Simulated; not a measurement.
Species: C3H8S, charge 0, multiplicity 1. SMILES: C(S)CC
Geometry: optimised at B3LYP-D3(BJ)/def2-TZVP.

Wanted: enthalpy of formation at 298 K, in kcal/mol. Conventions: dispersion terms only where a functional's name holds one; non-relativistic; UHF or UKS for open shells; six Cartesian d functions in 6-31G* and its kin unless marked 5d; spin-orbit terms left out. First-principles rows: single points at B3LYP-D3(BJ) geometries, with unscaled harmonic terms from B3LYP/6-31G* at its own minima, enthalpies of formation by atomisation with measured atoms.

```json
[
 {"species": "CCCS", "coefficient": "+1", "E at PBE/6-31G*, Eh": "-516.95559", "E at wB97X-V/def2-TZVPD, Eh": "-517.29074", "H(298 K) - E, kcal/mol": "69.59"},
 {"species": "C atom", "coefficient": "-3", "E at PBE/6-31G*, Eh": "-37.78288", "E at wB97X-V/def2-TZVPD, Eh": "-37.84665", "H(298 K) - E, kcal/mol": "-"},
 {"species": "H atom", "coefficient": "-8", "E at PBE/6-31G*, Eh": "-0.49743", "E at wB97X-V/def2-TZVPD, Eh": "-0.50049", "H(298 K) - E, kcal/mol": "-"},
 {"species": "S atom", "coefficient": "-1", "E at PBE/6-31G*, Eh": "-397.91041", "E at wB97X-V/def2-TZVPD, Eh": "-398.04881", "H(298 K) - E, kcal/mol": "-"}
]
```

The atoms take no thermal term, since their enthalpies of formation at 0 K are used: the result is the sum of coefficient times E, plus the molecule's thermal term, plus number times (enthalpy of formation minus H(298) - H(0)) over the atoms. Measured values of the atoms (G2/97 table in ASE), kcal/mol:

```json
[
 {"atom": "C", "number": "3", "enthalpy of formation of the gas at 0 K": "169.98", "H(298) - H(0) of the element's standard state": "0.25"},
 {"atom": "H", "number": "8", "enthalpy of formation of the gas at 0 K": "51.63", "H(298) - H(0) of the element's standard state": "1.01"},
 {"atom": "S", "number": "1", "enthalpy of formation of the gas at 0 K": "65.66", "H(298) - H(0) of the element's standard state": "1.05"}
]
```

Measured values: CRC Handbook, as tabulated in the package chemicals; they hold spin-orbit and core effects, anharmonicity and other conformers.  Value to compare with, the measured value: -16.2 kcal/mol. 1 Eh = 627.5095 kcal/mol.

Question: Work the quantity out at each level, and compare with the measured value.

Answer: 
- PBE/6-31G*: the sum of coefficient times E is -1.71710 Eh, or -1077.50 kcal/mol; the thermal terms add 69.59; the atoms' measured terms add 978.76. Result: -29.1 kcal/mol. Its error against the measured value is -12.9 kcal/mol.
- wB97X-V/def2-TZVPD: the sum of coefficient times E is -1.69806 Eh, or -1065.55 kcal/mol; the thermal terms add 69.59; the atoms' measured terms add 978.76. Result: -17.2 kcal/mol. Its error against the measured value is -1.0 kcal/mol.
